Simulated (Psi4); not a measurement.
**MgF2 (SMILES [F][Mg][F]): revPBE/cc-pVTZ**

What is the vertical ionisation energy of MgF2 at revPBE/cc-pVTZ? 

The results are computed with Psi4 1.11.

6 further runs of the same task are left out: 6 that didn't finish.

### Step 1. The system as given

The species is MgF2 (3 atoms), meant as a singlet with charge 0. SMILES: `[F][Mg][F]`. The shape is that of a PBE0-D4/def2-TZVP optimisation.

Bond lengths: F1–Mg2 1.746 Å, Mg2–F3 1.746 Å. Angles: F1–Mg2–F3 180.0°.

### Step 2. Energy and forces at revPBE/cc-pVTZ

job.inp

```
memory 1600 mb

molecule {
  0 1
  F     -1.414800     0.734800    -0.700800
  Mg    -0.003600    -0.021600    -0.004400
  F      1.407500    -0.778000     0.691900
  symmetry c1
}

set {
  basis                cc-pVTZ
  puream               true
  e_convergence        1e-09
  d_convergence        1e-08
  scf_type             pk
  dft_radial_points    99
  dft_spherical_points 590
}

energy_value, wavefunction = gradient('revpbe', return_wfn=True)
oeprop(wavefunction, 'MAYER_INDICES', 'LOWDIN_CHARGES', 'DIPOLE', title='REVPBE')
print_variables()
```

Command:

```console
$ psi4 -n 1 job.inp job.out
```

job.out, shortened:

```text
[...]
  Running in c1 symmetry.
[...]
  Nuclear repulsion =   77.741575511207913
[...]
  Multiplicity = 1
[...]
  Nalpha       = 15
  Nbeta        = 15
[...]
    Number of basis functions: 94
[...]
   @RKS iter   1:  -399.59927985577167   -4.83501e-01   9.65155e-03 DIIS/ADIIS
[...]
   @RKS iter  11:  -399.86252611879837   -9.66338e-13   4.98575e-10 DIIS
[...]
    Orbital Energies [Eh]
    ---------------------
    Doubly Occupied:
       1A    -46.273244     2A    -24.185239     3A    -24.185228
       4A     -2.963428     5A     -1.753646     6A     -1.753646
       7A     -1.744297     8A     -0.986127     9A     -0.980583
      10A     -0.330064    11A     -0.310008    12A     -0.297525
      13A     -0.297525    14A     -0.294042    15A     -0.294042
[...]
  @RKS Final Energy:  -399.86252611879837
   => Energetics <=
    Nuclear Repulsion Energy =             77.7415755112079125
    One-Electron Energy =                -715.0687876378243573
    Two-Electron Energy =                 274.8990991790117278
    DFT Exchange-Correlation Energy =     -37.4344131711936114
    Empirical Dispersion Energy =           0.0000000000000000
    VV10 Nonlocal Energy =                  0.0000000000000000
    Total Energy =                       -399.8625261187983710
[...]
  -Total Gradient:
     Atom            X                  Y                   Z
    ------   -----------------  -----------------  -----------------
       1       -0.000000297875    -0.000000356556     0.012414033673
       2        0.000000288696     0.000000345569     0.000052860393
       3        0.000000039448     0.000000047219    -0.012466880765
[...]
 Multipole Moments:
 ------------------------------------------------------------------------------------
     Multipole            Electronic (a.u.)      Nuclear  (a.u.)        Total (a.u.)
 ------------------------------------------------------------------------------------
 L = 1.  Multiply by 2.5417464519 to convert [e a0] to [Debye]
 Dipole X            :          0.0000411            0.0000175            0.0000586
 Dipole Y            :          0.0000492            0.0000209            0.0000701
 Dipole Z            :          0.0001083            0.0000446            0.0001529
 Magnitude           :                                                    0.0001781
[...]
```

Wall time 22 s (1 thread of Intel Xeon 6975P-C (Granite Rapids), shared host); peak memory 1.1 GiB.

### Step 3. The doublet cation: the energy at U-revPBE/cc-pVTZ

calc.inp

```
memory 1600 MB

molecule m {
  1 2
  F     -1.414800     0.734800    -0.700800
  Mg    -0.003600    -0.021600    -0.004400
  F      1.407500    -0.778000     0.691900
  symmetry c1
  no_reorient
  no_com
}

set basis cc-pVTZ
set reference uks
set puream true
set e_convergence 1e-09
set d_convergence 1e-08
set scf_type pk
set dft_radial_points 99
set dft_spherical_points 590
set maxiter 100

result, w = energy('revpbe', return_wfn=True)
oeprop(w, 'DIPOLE', 'MAYER_INDICES', 'MULLIKEN_CHARGES')
```

Command:

```console
$ psi4 calc.inp calc.out -n 1
```

calc.out, shortened:

```text
[...]
  Running in c1 symmetry.
[...]
  Nuclear repulsion =   77.741575511207913
[...]
  Multiplicity = 2
[...]
  Nalpha       = 15
  Nbeta        = 14
[...]
    Number of basis functions: 94
[...]
   @UKS iter   1:  -399.35699292342667   -2.41214e-01   4.83062e-03 DIIS/ADIIS
[...]
   @UKS iter  69:  -399.41839083835163   -9.09495e-13   8.13357e-09 DIIS
[...]
   @S^2 Observed:                7.526253778E-01
[...]
  @UKS Final Energy:  -399.41839083835163
   => Energetics <=
    Nuclear Repulsion Energy =             77.7415755112079125
    One-Electron Energy =                -705.3615128163710324
    Two-Electron Energy =                 265.2744071022115122
    DFT Exchange-Correlation Energy =     -37.0728606354000121
    Empirical Dispersion Energy =           0.0000000000000000
    VV10 Nonlocal Energy =                  0.0000000000000000
    Total Energy =                       -399.4183908383516268
[...]
 Multipole Moments:
 ------------------------------------------------------------------------------------
     Multipole            Electronic (a.u.)      Nuclear  (a.u.)        Total (a.u.)
 ------------------------------------------------------------------------------------
 L = 1.  Multiply by 2.5417464519 to convert [e a0] to [Debye]
 Dipole X            :          0.1988665           -0.2057912           -0.0069247
 Dipole Y            :          1.1838195           -1.2245425           -0.0407231
 Dipole Z            :          0.2427976           -0.2511446           -0.0083470
 Magnitude           :                                                    0.0421425
[...]
  Mulliken Charges: (a.u.)
   Center  Symbol    Alpha    Beta     Spin     Total
       1     F     4.79344  4.28878  0.50466 -0.08222
       2    MG     5.41316  5.42239 -0.00923  1.16445
       3     F     4.79340  4.28883  0.50457 -0.08223
   Total alpha = 15.00000, Total beta = 14.00000, Total charge =  1.00000
  Mayer Bond Indices:
  Total Bond Index:
  Irrep: 1 Size: 3 x 3
[...]
```

Wall time 35 s (1 thread of Intel Xeon 6975P-C (Granite Rapids), shared host); peak memory 1.1 GiB.

### Step 4. What came out

Level: revPBE/cc-pVTZ.

| quantity | value |
| --- | --- |
| singlet MgF2: total energy | -399.86253 Eh |
| singlet MgF2: dipole moment | 0.00 D |
| singlet MgF2: HOMO energy | -8.00 eV |
| singlet MgF2: LUMO energy | -2.27 eV |
| singlet MgF2: HOMO–LUMO gap | 5.73 eV |
| singlet MgF2: largest force on an atom | 0.641 eV/Å |
| doublet cation: total energy | -399.41839 Eh |
| doublet cation: HOMO energy (highest over α and β) | -16.30 eV |
| doublet cation: LUMO energy (lowest over α and β) | -16.24 eV |
| doublet cation: ⟨S²⟩ | 0.753 |
| vertical ionisation energy (to the doublet cation) | 12.086 eV |

The vertical ionisation energy comes to 12.09 eV (279 kcal/mol). The largest force (singlet MgF2) is 0.64 eV/Å: the shape isn't a stationary point for this species at this level. The negative HOMO energy of the first species, 8.00 eV, lies 4.08 eV below that difference. Mulliken charges (doublet cation) run from -0.08 on F3 to +1.16 on Mg2.
